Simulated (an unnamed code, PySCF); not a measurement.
Molecule: sum formula H3SiO2, net charge 0, doublet state. It need not be the lowest isomer of its formula. SMILES: [SiH](O)O
Geometry from a B3LYP-D3(BJ)/def2-TZVP (unnamed code) optimisation:
```xyz
6

Si    -0.3570    -0.3703     0.0132
O     -0.7098     1.2051    -0.3306
O      1.2669    -0.6419     0.1788
H     -0.9050    -0.7721     1.3409
H     -0.3933     1.9005     0.2563
H      1.8401    -0.4495    -0.5687
```
Charge 0, spin multiplicity 2.


Quantity: enthalpy of formation at 298 K (from the atomisation energy, B3LYP-D3(BJ)/def2-TZVP harmonic zero-point and thermal terms from PySCF, and the atoms' enthalpies of formation in the G2/97 table, which holds older values for B and Si; no spin-orbit terms, and no core term in the frozen-core levels), in kcal/mol. Correlated levels leave the core frozen unless marked. UHF or UKS for open shells. No spin-orbit coupling. No relativistic terms. The coupled-cluster limit lacks core correlation, which all-electron functionals hold. Basis-set limits of correlation are two-point, X^-3; Hartree-Fock from the larger set (for Q and 5 zeta extrapolated as (X+1)exp(-9√X)).

```json
[
 {"level": "BLYP-D3(BJ)/def2-TZVPD", "program": "unnamed code + dftd3", "enthalpy of formation at 298 K (kcal/mol)": "-105.9"},
 {"level": "BLYP/def2-TZVPD", "program": "unnamed code", "enthalpy of formation at 298 K (kcal/mol)": "-101.6"},
 {"level": "PBE0-D4/def2-TZVPD", "program": "unnamed code + dftd4", "enthalpy of formation at 298 K (kcal/mol)": "-98.0"},
 {"level": "CAM-B3LYP-D4/def2-TZVPD", "program": "unnamed code + dftd4", "enthalpy of formation at 298 K (kcal/mol)": "-107.7"},
 {"level": "RPA@PBE/cc-pV(Q+d)Z", "program": "unnamed code", "enthalpy of formation at 298 K (kcal/mol)": "-78.1"},
 {"level": "CCSD/CBS(cc-pV(Q+d)Z,cc-pV(5+d)Z)", "program": "unnamed code", "enthalpy of formation at 298 K (kcal/mol)": "-100.1"},
 {"level": "CCSD(T)/aug-cc-pV(T+d)Z", "program": "unnamed code", "enthalpy of formation at 298 K (kcal/mol)": "-95.8"},
 {"level": "CCSD(T)/cc-pVTZ", "program": "unnamed code", "enthalpy of formation at 298 K (kcal/mol)": "-87.3"},
 {"level": "CCSD(T)/cc-pV(Q+d)Z", "program": "unnamed code", "enthalpy of formation at 298 K (kcal/mol)": "-102.6"},
 {"level": "CCSD(T)/CBS(cc-pV(Q+d)Z,cc-pV(5+d)Z)", "program": "unnamed code", "enthalpy of formation at 298 K (kcal/mol)": "-109.4"}
]
```
